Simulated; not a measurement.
We consider 1T (CdI2-type) HfTe₂, described by PBE+SOC (plane waves, PAW).

Run with plane-wave cutoff 520 eV, PAW data made under PBE.

Computed at the level's own relaxed cell.

Task: What does this level give for the volume per atom, equilibrium lattice constant a and c axis length?

Result: 
- volume per atom: 32.66 Å³/atom
- equilibrium lattice constant a: 3.973 Å
- c axis length: 7.168 Å

Note: the cell comes from a level without a dispersion term, which matters for the spacing of layers, chains or molecules; the relaxation could not lower the start's symmetry, so the cell can be a saddle point above a distorted one; the bulk modulus comes from volumes at which shape and atoms were relaxed; the cell has widely spaced layers and the level no dispersion term, so their spacing and the moduli can rest on weak binding.

It cost about 3 core-hours (a rough figure) of CPU time.
